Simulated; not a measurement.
A run for the program: U-B3LYP/def2-TZVPP on C2H2 (SMILES C#C), 2S+1 = 1, a spin state set in the input, which need not be the lowest.

Input:
```yaml
crystal:
  periodic: [false, false, false]
  atoms:
    - {symbol: C, position_ang: [-0.00000000, -0.00000000, -0.59839536]}
    - {symbol: C, position_ang: [0.00000000, 0.00000000, 0.59839536]}
    - {symbol: H, position_ang: [-0.00000000, -0.00000000, -1.66106504]}
    - {symbol: H, position_ang: [0.00000000, 0.00000000, 1.66106504]}
basis:
  gaussian:
    orbitals: def2-TZVPP
hamiltonian:
  xc: {name: B3LYP}
magnetization: {spin_polarized: true, initial_magnetization: 0}
```

Program output:

```
Functional definition: B3LYP
[...]
integrals: 0.01 GiB planned
478 factors; their error is unknown
mean field: 0.22 GiB planned
mean field evaluation 1: about -2100.4658 eV, gradient 3.1e1 eV
mean field evaluation 2: about -2099.5293 eV, gradient 3.3e1 eV
mean field evaluation 4: about -2105.2227 eV, gradient 1.0e-1 eV
mean field evaluation 8: about -2105.2245 eV, gradient 1.7e-2 eV
mean field -2105.22451932 eV, -77.3655741125 hartree, gradient 5.0e-6 eV, S^2 0.000000; 0 other end points of the search recorded, 0 dependent functions left out
reference -2105.22470646 eV, -77.3655809898 hartree; 7, 7 occupied and 83, 83 virtual orbitals, 478 factors
Total energy: -2105.22470646 eV, -77.3655809898 hartree
```

The calculation finished and met its thresholds.

Cost: around 1.5 core-seconds (rough).
